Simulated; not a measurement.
Job for the program: R-CCSD(T)/aug-cc-pVDZ on CH2O (SMILES C=O) with ghost functions, monomers drawn apart or pushed together.

Input:
```yaml
crystal:
  periodic: [false, false, false]
  atoms:
    - {symbol: C, position_ang: [-0.61837429, -0.44912415, 4.32284612]}
    - {symbol: O, position_ang: [-1.49730951, -0.87322172, 3.61745149]}
    - {symbol: H, position_ang: [0.30182309, -0.01164204, 3.90027346]}
    - {symbol: H, position_ang: [-0.70088453, -0.48228526, 5.42392974]}
basis:
  gaussian:
    orbitals: aug-cc-pVDZ
    ghost_atoms:
      - {symbol: O, position_ang: [0.27470414, -0.11455422, 0.53960396]}
      - {symbol: H, position_ang: [-0.46269598, -0.44100008, 1.07826482]}
      - {symbol: H, position_ang: [-0.04261553, -0.11150345, -0.36776118]}
magnetization: {spin_polarized: false}
correlation: {method: ccsd_t, electrons: outside_noble_gas}
scf: {lower_state_search: off}
```

Program output:

```
WARN dft: RAYON_NUM_THREADS=2 ignored (pool sized by the plan → 2); use --threads N
Functional definition: HF
these checks for a lower state are left out or cut short: stability, starts, cluster_reference, orbital_swaps, neighbouring_geometries, increment
integrals: 0.13 GiB planned
922 factors; integrals over basis functions are off by at most 1.0e-3 eV
mean field: 0.17 GiB planned
mean field evaluation 1: about -3096.9684 eV, gradient 3.1e1 eV
mean field evaluation 2: about -3096.9696 eV, gradient 3.1e1 eV
mean field evaluation 4: about -3098.9545 eV, gradient 2.3e0 eV
mean field evaluation 8: about -3098.9807 eV, gradient 1.0e-3 eV
mean field -3098.98065891 eV, -113.8854386503 hartree, gradient 5.6e-7 eV, S^2 0.000000; 0 other end points of the search recorded, 0 dependent functions left out
2 core orbitals not correlated
reference -3098.98065891 eV, -113.8854386503 hartree; 6, 6 occupied and 97, 97 virtual orbitals, 922 factors
second order -9.06362186 eV of doubles, -0.00000000 eV of singles
coupled cluster: 0.41 GiB planned
cycle   1  -9.09329542 eV  change   -3.0e-2 eV  update   8.4e-2
cycle   2  -9.37219782 eV  change   -2.8e-1 eV  update   2.6e-2
cycle   3  -9.45981569 eV  change   -8.8e-2 eV  update   1.4e-2
cycle   4  -9.45291879 eV  change    6.9e-3 eV  update   3.5e-3
cycle   5  -9.45308174 eV  change   -1.6e-4 eV  update   1.4e-3
cycle   6  -9.45383398 eV  change   -7.5e-4 eV  update   4.7e-4
cycle   7  -9.45368301 eV  change    1.5e-4 eV  update   1.6e-4
cycle   8  -9.45363922 eV  change    4.4e-5 eV  update   5.1e-5
cycle   9  -9.45364910 eV  change   -9.9e-6 eV  update   2.1e-5
cycle  10  -9.45364916 eV  change   -6.0e-8 eV  update   5.3e-6
perturbative correction -0.32572648 eV, -0.0119702274 hartree
Total energy: -3108.76003455 eV, -114.2448240765 hartree
Checks for a lower state left out: stability, starts, cluster_reference, orbital_swaps, neighbouring_geometries, increment
```

Self-consistency was reached.

Cost: very roughly 8 core-seconds.
